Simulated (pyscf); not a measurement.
Single points on ωB97X-D3(BJ)/def2-SVP structures (PySCF, gas phase).

### Question
PBE/def2-TZVP puts the barrier of :HSi–SiH₂–SiH₂–SiH₃ [singlet] → cyclic H₆Si₄ (SMILES [SiH]1=[SiH][SiH2][SiH2]1) + hydrogen (H₂) (concerted two-bond exchange; singlet surface; H–Si, H–Si broken, Si–Si, H–H formed) at 30.2 kcal/mol and the reaction energy at +8.7 kcal/mol, from the reactant's lowest minimum found. What do B3LYP-D3(BJ)/def2-TZVP, PBE0-D3(BJ)/def2-TZVP, ωB97M-D3(BJ)/def2-TZVP give on the same structures?

### Answer
B3LYP-D3(BJ): ΔE‡ = 37.2 kcal/mol, ΔE = +10.2 kcal/mol; PBE0-D3(BJ): ΔE‡ = 32.4 kcal/mol, ΔE = +9.9 kcal/mol; ωB97M-D3(BJ): ΔE‡ = 38.1 kcal/mol, ΔE = +13.5 kcal/mol. PBE's barrier lies under all of them, by 2.1 to 7.8 kcal/mol. Its reaction energy lies under all of them, by 1.2 to 4.8 kcal/mol. On the reactant side the descent ends in a point that may be a rotor saddle (no frequency run), 2.1 kcal/mol over the lowest minimum found and 33.3 kcal/mol under the saddle at ωB97X-D3(BJ)/def2-TZVP. At ωB97X-D3(BJ)/def2-TZVP the barrier from the zero used here is 35.3 kcal/mol. :HSi–SiH₂–SiH₂–SiH₃ [singlet] is closed, in its lowest minimum found, by a dative Si–Si, H–Si contact within the chain, from the :HSi silicon to the second SiH₂ group; the Si–Si bond formed in the step is another one, to the SiH₃ silicon. :HSi–SiH₂–SiH₂–SiH₃ [singlet] lies 30.1 kcal/mol over its isomer cyclic H₈Si₄ (SMILES [SiH2]1[SiH2][SiH2][SiH2]1) (electronic energy, ωB97M-D3(BJ)/def2-TZVP). This is the saddle that the search found; another between the same sides may lie lower.
